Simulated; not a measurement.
Input file:

```yaml
crystal:
  periodic: [false, false, false]
  atoms:
    - {symbol: N, position_ang: [0.101610, -0.030372, 1.792122]}
    - {symbol: Al, position_ang: [-0.063283, 0.085557, 0.024585]}
    - {symbol: N, position_ang: [0.013351, -0.169188, -1.668575]}
    - {symbol: H, position_ang: [0.096484, 0.482891, -2.374971]}
basis:
  gaussian: {orbitals: cc-pVDZ}
magnetization: {spin_polarized: true, initial_magnetization: 0}
correlation: {method: ccsdt_q, electrons: outside_noble_gas}
```

```sh
$ dft run in.yaml --threads 1 --pin off --events-out ev --progress --plain --max-ram 2393MiB
```

Output:

```
940 factors; integrals over basis functions are off by at most 1.8e-7 eV
mean field evaluation 1: about -9550.3814 eV, gradient 3.2e1 eV
mean field evaluation 2: about -9550.3841 eV, gradient 3.2e1 eV
mean field evaluation 4: about -9555.6137 eV, gradient 5.6e0 eV
mean field evaluation 8: about -9555.9360 eV, gradient 1.8e-1 eV
mean field evaluation 16: about -9555.9377 eV, gradient 1.5e-2 eV
mean field evaluation 32: about -9556.0499 eV, gradient 1.1e0 eV
mean field evaluation 64: about -9558.1316 eV, gradient 6.9e-2 eV
mean field evaluation 96: about -9557.4712 eV, gradient 2.9e0 eV
mean field evaluation 128: about -9555.9372 eV, gradient 1.5e-2 eV
mean field evaluation 160: about -9554.9381 eV, gradient 5.1e0 eV
...
cycle  46  -10.92824605 eV  change   -4.0e-6 eV  update   7.9e-6
cycle  47  -10.92824660 eV  change   -5.5e-7 eV  update   6.7e-6
cycle  48  -10.92824801 eV  change   -1.4e-6 eV  update   5.8e-6
cycle  49  -10.92824703 eV  change    9.8e-7 eV  update   4.8e-6
cycle  50  -10.92824435 eV  change    2.7e-6 eV  update   3.8e-6
cycle  51  -10.92824340 eV  change    9.5e-7 eV  update   3.3e-6
cycle  52  -10.92824251 eV  change    9.0e-7 eV  update   2.7e-6
cycle  53  -10.92824127 eV  change    1.2e-6 eV  update   2.1e-6
cycle  54  -10.92824117 eV  change    1.0e-7 eV  update   1.9e-6
cycle  55  -10.92824107 eV  change    9.2e-8 eV  update   1.5e-6
perturbative correction -0.22393867 eV, -0.0082295945 hartree
WARN: the results are in doubt because among natural orbitals full CI differs from the method by +1.135 eV
Total energy: -9568.84532790 eV, -351.6485798038 hartree
In doubt: among natural orbitals full CI differs from the method by +1.135 eV
```

Ran on 1 thread of Arm Neoverse V2, shared host: 5.6 min wall, 0.78 GiB peak host memory.
